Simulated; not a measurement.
Input file for the program: U-CCSD(T)/cc-pV(T+d)Z on AlCl, a point of a bond scan (R = 8.641 Å). Files ending in .json are basis or fitting sets from the Basis Set Exchange.

Input:
```yaml
crystal:
  periodic: [false, false, false]
  atoms:
    - {symbol: Al, position_ang: [-0.00000000, -0.00000000, -1.22410432]}
    - {symbol: Cl, position_ang: [0.00000000, 0.00000000, 7.41663208]}
basis:
  gaussian:
    orbitals: cc-pV_T+d_Z.json
correlation: {method: ccsd_t, electrons: outside_noble_gas}
scf: {omitted_lower_state_checks: [cluster_reference]}
magnetization: {spin_polarized: true, initial_magnetization: 0}
```

Q: Give the final energy of this run.

A: -701.6049 hartree (reference determinant -701.3647, T1 diagnostic 0.012). Its determinant has ⟨S²⟩ = 1.03, a mixture of spin states.

Q: How many basis functions does it have, and what does it roughly cost on one machine?

A: 78 functions; very roughly 15 core-seconds.
